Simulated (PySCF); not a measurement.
Compound: C₅H₁₀O.
Structure used (GFN2-xTB), in Å, numbered top down from 1:
```
atom  x, y, z in Å
C1     2.3598   -0.2819    0.2934
C2     1.5162    0.3917    1.0605
O3     0.2103    0.6753    0.8736
C4    -0.4389    0.2148   -0.3061
C5    -1.6633    1.1025   -0.5068
C6    -0.8394   -1.2542   -0.1682
H7     2.0895   -0.7355   -0.6429
H8     3.3825   -0.3936    0.5994
H9     1.8390    0.8281    1.9976
H10    0.2413    0.3381   -1.1613
H11   -2.3307    1.0084    0.3458
H12   -1.3612    2.1428   -0.5951
H13   -2.1928    0.8085   -1.4086
H14   -1.3208   -1.5968   -1.0804
H15    0.0334   -1.8728    0.0254
H16   -1.5323   -1.3665    0.6625
```

Structure optimised with GFN2-xTB, isolated species.

Masses are those of the commonest isotopes; rigid-rotor values at the optimised geometry. The values belong to one conformer with, in the numbering `[CH2:1]=[CH:2][O:3][CH:4]([CH3:5])[CH3:6]`, C1–C2–O3–C4 0°, C2–O3–C4–C5 -158°.

Task: Give the principal moments of inertia and the rotational constants in MHz.

Result: Ia = 79.24, Ib = 209.03, Ic = 249.82 u·Å²; 505379 MHz·u·Å²/I gives A = 6378, B = 2418, C = 2023 MHz.

Task: What kind of rotor is it?

Result: An asymmetric top: κ = (2 × 2418 − 6378 − 2023)/(6378 − 2023) = -0.82.

Task: Is it planar, by Δ = Ic − Ia − Ib?

Result: Not planar: Δ = Ic − Ia − Ib = -38.45 u·Å². For a rigid frame Δ = −2 Σ m c², so Σ m c² = 19.22 u·Å² lies off the ab plane: 8.19 from hydrogen and 11.04 from heavier atoms. The atom farthest from that plane is 1.36 Å away.

Task: Where do the levels up to J = 4 lie, in cm⁻¹?

Result: Above 0(0,0):
J = 1: 1(0,1) 0.1481, 1(1,1) 0.2802, 1(1,0) 0.2934
J = 2: 2(0,2) 0.4434, 2(1,2) 0.5633, 2(1,1) 0.6028, 2(2,1) 0.9991, 2(2,0) 1.0000
J = 3: 3(0,3) 0.8841, 3(1,3) 0.9874, 3(1,2) 1.0663, 3(2,2) 1.4435, 3(2,1) 1.4481, 3(3,1) 2.1374, 3(3,0) 2.1374
J = 4: 4(0,4) 1.4675, 4(1,4) 1.5518, 4(1,3) 1.6832, 4(2,3) 2.0352, 4(2,2) 2.0490, 4(3,2) 2.7316, 4(3,1) 2.7319, 4(4,1) 3.7008, 4(4,0) 3.7008

Task: Estimate the classical rotational partition function at 10 K, 50 K and 500 K.

Result: Point group C1, symmetry number σ = 1; q = (√π/σ)·√((kT/h)³/(ABC)), k/h = 20836.6 MHz/K: 955 at 10 K, 10700 at 50 K, 337000 at 500 K.

Stationary, but not proved a minimum. These are rigid-rotor constants of the computed structure; measured ground-state constants (B0) also hold zero-point vibration.

The B3LYP/pcJ-1 indirect spin-spin coupling run behind this (16 atoms in its input) took 67 s of wall time on one thread (processor not recorded).
